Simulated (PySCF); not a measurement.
# One shape, several levels: [CH3]− (SMILES [CH3-])

We compute a comparison of 6 runs (B2PLYP/SBKJC, M06-2X/SBKJC, UPBE0/SBKJC, CCSDT(Q)/SBKJC, NEVPT2(8,7)/SBKJC, CISD/SBKJC) of [CH3]−. The job is set up through a Python script.

The results are computed with PySCF 2.14.0.

4 further runs of the same task are left out: 4 set aside as unsound or not needed.

## Step 1: The molecule

[CH3]− has 4 atoms, charge -1, and is taken as a singlet. SMILES: `[CH3-]`. The C1–H2 distance was set to 1.719 Å, away from the relaxed value. At this shape a bond of the SMILES string is far longer than usual.

Bond lengths: C1–H3 1.147 Å, C1–H4 1.146 Å. Angles: H3–C1–H4 101.8°. A long bond or contact: C1–H2 1.719 Å.

## Step 2: The energy at B2PLYP/SBKJC (core potential) (run 1)

The input, input.py:

```python
from pyscf import gto, dft, mp

mol = gto.Mole()
mol.atom = '''
C     -0.604026    -1.363747     0.403916
H      0.268625     1.731480     0.869255
H     -1.776545    -1.225457    -1.413207
H      1.239250    -2.237670    -0.325348
'''
mol.max_memory = 1860
mol.unit = 'bohr'
mol.basis = 'sbkjc'
mol.verbose = 3
mol.ecp = {'C': 'sbkjc'}
mol.charge = -1
mol.build()

mf = dft.RKS(mol, xc='0.53*HF + 0.47*B88, 0.73*LYP')
mf.conv_tol = 1e-10
mf.grids.level = 5
mf.kernel()
if not mf.converged:
    mf = mf.newton().run(mf.mo_coeff, mf.mo_occ)

pt = mp.MP2(mf).run()
etot = mf.e_tot + 0.27 * pt.e_corr
print('PT2 part  %.8f' % (0.27 * pt.e_corr))
print('E = %.10f Eh' % etot)
```

On the command line:

```console
OMP_NUM_THREADS=1 python input.py
```

The program printed:

```text
converged SCF energy = -7.16716715116219
E(RMP2) = -7.29224918452262  E_corr = -0.125082033360424
E(SCS-RMP2) = -7.30057347901509  E_corr = -0.133406327852902
PT2 part  -0.03377215
E = -7.2009393002 Eh
```

It took 1.6 s on 1 thread of Arm Neoverse V1, shared host; peak memory 0.16 GiB.

## Step 3: The energy at M06-2X/SBKJC (core potential) (run 2)

The input, input.py:

```python
from pyscf import gto, dft

mol = gto.Mole()
mol.atom = [
    ('C', (-0.319637, -0.721664, 0.213743)),
    ('H', (0.142150, 0.916260, 0.459990)),
    ('H', (-0.940107, -0.648484, -0.747837)),
    ('H', (0.655783, -1.184124, -0.172167)),
]
mol.ecp = {'C': 'sbkjc'}
mol.basis = 'sbkjc'
mol.verbose = 3
mol.max_memory = 1860
mol.spin = 0
mol.charge = -1
mol.build()

mf = dft.RKS(mol)
mf.xc = 'm06-2x'
mf.grids.level = 5
mf.conv_tol = 1e-10
mf.kernel()
if not mf.converged:
    mf = mf.newton().run(mf.mo_coeff, mf.mo_occ)

energy = mf.e_tot
print('Final energy', energy)
```

On the command line:

```console
OMP_NUM_THREADS=1 python input.py
```

The program printed:

```text
converged SCF energy = -7.24142374328785
Final energy -7.241423743287852
```

Run time: 1.9 s. Hardware: 1 thread of Arm Neoverse V1, shared host; peak memory 0.16 GiB.

## Step 4: The energy at UPBE0/SBKJC (core potential) (run 3)

The input, job.py:

```python
from pyscf import gto, dft

mol = gto.M(
    atom='C -0.319637 -0.721664 0.213743; H 0.142150 0.916260 0.459990; H -0.940107 -0.648484 -0.747837; H 0.655783 -1.184124 -0.172167',
    verbose=3,
    charge=-1,
    max_memory=1860,
    spin=0,
    ecp={'C': 'sbkjc'},
    basis='sbkjc',
)

myscf = dft.UKS(mol, xc='pbe0')
myscf.grids.level = 5
myscf.conv_tol = 1e-10
myscf.kernel()
if not myscf.converged:
    myscf = myscf.newton().run(myscf.mo_coeff, myscf.mo_occ)
for _ in range(3):
    mo, _, stable, _ = myscf.stability(return_status=True)
    if stable:
        break
    myscf.kernel(myscf.make_rdm1(mo, myscf.mo_occ))

energy = myscf.e_tot
print('Final energy', energy)
```

On the command line:

```console
OMP_NUM_THREADS=1 python job.py
```

The program printed:

```text
converged SCF energy = -7.25847677042264  <S^2> = 1.0084067e-10  2S+1 = 1
<class 'pyscf.dft.uks.UKS'> wavefunction is stable in the internal stability analysis
Final energy -7.258476770422639
```

Run time: 5.1 s. Hardware: 1 thread of Arm Neoverse V1, shared host; peak memory 0.32 GiB.

Runs 4 to 5 aren't shown in full; the table further down has their settings and results.

## Step 5: A single-point energy at CISD/SBKJC (core potential) (run 6)

The input, calc.py:

```python
from pyscf import gto, scf, ci

mol = gto.M(
    atom='C -0.319637 -0.721664 0.213743; H 0.142150 0.916260 0.459990; H -0.940107 -0.648484 -0.747837; H 0.655783 -1.184124 -0.172167',
    max_memory=1860,
    charge=-1,
    spin=0,
    verbose=3,
    ecp={'C': 'sbkjc'},
    basis='sbkjc',
)

myscf = scf.RHF(mol)
myscf.conv_tol = 1e-10
myscf.kernel()
if not myscf.converged:
    myscf = myscf.newton().run(myscf.mo_coeff, myscf.mo_occ)

cisd = ci.CISD(myscf)
cisd.kernel()
e_tot = cisd.e_tot
print('E = %.10f Eh' % e_tot)
```

On the command line:

```console
OMP_NUM_THREADS=1 python calc.py
```

The program printed:

```text
converged SCF energy = -7.01296330339155
E(RCISD) = -7.127091656468213  E_corr = -0.1141283530766608
E = -7.1270916565 Eh
```

Wall time 0.66 s (1 thread of Arm Neoverse V1, shared host); peak memory 0.12 GiB.

## Step 6: Overview of the runs

| run | level | frozen core orbitals | follow instability | energy (Eh) | HOMO energy (eV) | LUMO energy (eV) | HOMO–LUMO gap (eV) | wall time |
| --- | --- | --- | --- | --- | --- | --- | --- | --- |
| 1 | B2PLYP/SBKJC (core potential) | 0 | – | -7.200939 | 1.05 | 9.34 | 8.29 | 1.6 s |
| 2 | M06-2X/SBKJC (core potential) | – | – | -7.241424 | 1.21 | 8.79 | 7.58 | 1.9 s |
| 3 | UPBE0/SBKJC (core potential) | – | yes | -7.258477 | 2.28 | 7.85 | 5.57 | 5.1 s |
| 4 | CCSDT(Q)/SBKJC (core potential) | 0 | – | -7.137267 | -1.00 | 11.64 | 12.64 | 1.1 s |
| 5 | NEVPT2(8,7)/SBKJC (core potential) | – | – | -7.125514 | -1.00 | 11.64 | 12.64 | 1.6 s |
| 6 | CISD/SBKJC (core potential) | 0 | – | -7.127092 | -1.00 | 11.64 | 12.64 | 0.66 s |

## Step 7: Results

```
                                                    quantity        value
                                         run 6: total energy  -7.12709 Eh
                  run 6: HOMO energy (Hartree–Fock orbitals)     -1.00 eV
                  run 6: LUMO energy (Hartree–Fock orbitals)     11.64 eV
run 6: HOMO–LUMO gap (to an unbound level, set by the basis)     12.64 eV
                                   run 6: correlation energy   -114.1 mEh
```

In words: Over runs 1, 2, 3 the HOMO–LUMO gap runs from 5.57 eV (UPBE0/SBKJC) to 8.29 eV (B2PLYP/SBKJC). The empty levels of an anion lie above zero and hang on the basis. A double hybrid's value is that of its SCF part. Totals of different functionals can't be ranked against each other. In runs 1, 2, 3 the HOMO lies above zero, so the outermost electron may be held by the basis alone. All runs together took 12 s, the longest 5.1 s.
